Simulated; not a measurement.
Program: an electronic-structure code.

input.yaml

```yaml
crystal:
  periodic: [false, false, false]
  atoms:
    - { symbol: C, position_ang: [-0.69279, -0.25555, -1.24205] }
    - { symbol: C, position_ang: [0.36561, 0.35533, -0.59201] }
    - { symbol: C, position_ang: [-0.07765, -0.17085, 0.67434] }
    - { symbol: "N", position_ang: [-1.12293, -0.81875, 0.32221] }
    - { symbol: H, position_ang: [1.21251, 0.98314, -0.8823] }
    - { symbol: H, position_ang: [0.31524, -0.09332, 1.71979] }
total_charge: -1
basis:
  gaussian: { orbitals: def2-mTZVP }
hamiltonian:
  xc: b3lyp
neb:
  order_check: false
  images: 9
  f_tol: 0.05
  max_iterations: 8
  final_atoms:
    - { symbol: H, position_ang: [-1.54532, -1.25385, 1.16712] }
    - { symbol: H, position_ang: [1.21251, 0.98314, -0.8823] }
    - { symbol: "N", position_ang: [-1.12293, -0.81875, 0.32221] }
    - { symbol: C, position_ang: [-0.07765, -0.17085, 0.67434] }
    - { symbol: C, position_ang: [0.36561, 0.35533, -0.59201] }
    - { symbol: C, position_ang: [-0.69279, -0.25555, -1.24205] }
  initial_path: idpp
```

Run as:

```bash
$ dft run input.yaml --threads 2 --pin off --max-ram 3072MiB --backend cpu --events-out ev --progress --plain --runs-dir out
```

Question: What happens when this is run?

Answer: The input was rejected before any iteration.

```
Error: 6 input errors — fix all and re-run
  1. invalid value for `neb.final_atoms`: atom 0 is H but atom 0 of crystal.atoms is C — the final endpoint must list the same atoms in the same order
  2. invalid value for `neb.final_atoms`: atom 1 is H but atom 1 of crystal.atoms is C — the final endpoint must list the same atoms in the same order
  3. invalid value for `neb.final_atoms`: atom 2 is N but atom 2 of crystal.atoms is C — the final endpoint must list the same atoms in the same order
  4. invalid value for `neb.final_atoms`: atom 3 is C but atom 3 of crystal.atoms is N — the final endpoint must list the same atoms in the same order
  5. invalid value for `neb.final_atoms`: atom 4 is C but atom 4 of crystal.atoms is H — the final endpoint must list the same atoms in the same order
  6. invalid value for `neb.final_atoms`: atom 5 is C but atom 5 of crystal.atoms is H — the final endpoint must list the same atoms in the same order
```

Timing: the B3LYP/def2-mTZVP path search behind this (6 atoms in its input) lasted 0.02 s of wall time on 2 threads of AMD EPYC 9B45 (Zen 5). The host was shared, and the program was a development build.
